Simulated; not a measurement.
Input:

Input:
```yaml
crystal:
  periodic: [false, false, false]
  atoms:
    - {symbol: C, position_ang: [0.00439699, 0.00529408, 0.50425813]}
    - {symbol: F, position_ang: [-0.01696785, 1.10243765, -0.30214647]}
    - {symbol: F, position_ang: [0.01189880, -1.10854091, -0.27918568]}
    - {symbol: H, position_ang: [-0.90251824, -0.00024261, 1.11129806]}
    - {symbol: H, position_ang: [0.92175780, 0.02340746, 1.09514257]}
basis:
  gaussian:
    orbitals: def2-TZVPD
hamiltonian:
  xc: {name: BHLYP}
output: {forces: true}
```

Predict the final energy.

-238.99584 Eh (BHLYP/def2-TZVPD). The basis has 135 functions.
